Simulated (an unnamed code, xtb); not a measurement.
One start relaxed at several levels (xtb for GFN2-xTB, else the unnamed code in def2-TZVP; correlated levels with the program's default frozen cores; the unnamed code runs restricted): SiH4, start shape: tetrahedral.

```xyz
5

Si     0.0000     0.0000     0.0000
H      0.4550     0.9645     1.0152
H     -0.2249     0.6998    -1.2758
H     -1.2566    -0.6250     0.4452
H      1.0266    -1.0393    -0.1846
```
Charge 0, spin multiplicity 1.

Bonds are judged by distance (1.2 times the sum of covalent radii, 1.32 for bridging hydrogen, 1.5 where pieces are held stiffly; atoms across a flat four-ring of two O, N, S or halogen bridges, and doubly bridged s-block atoms, are not joined).

```
level     first stationary point  lowering from it (kcal/mol)          final structure  point group  Si–H bonds (Å)  lowest mode (cm⁻¹)  rough cost (core-s, shared machine)
--------  ----------------------  ---------------------------  -----------------------  -----------  --------------  ------------------  -----------------------------------
GFN2-xTB                 minimum                          0.0  same bonds, tetrahedral           Td           1.461                 792                                    -
HF                       minimum                          0.0  same bonds, tetrahedral           Td           1.475                1011                                    4
MP2                      minimum                          0.0  same bonds, tetrahedral           Td           1.477                 950                                    9
CCSD(T)                  minimum                          0.0  same bonds, tetrahedral           Td             ___                 ___                                   40
```

Question: Estimate the withheld CCSD(T) entries.

Answer: 
- CCSD(T), Si–H bonds (Å): 1.481
- CCSD(T), lowest mode (cm⁻¹): 930
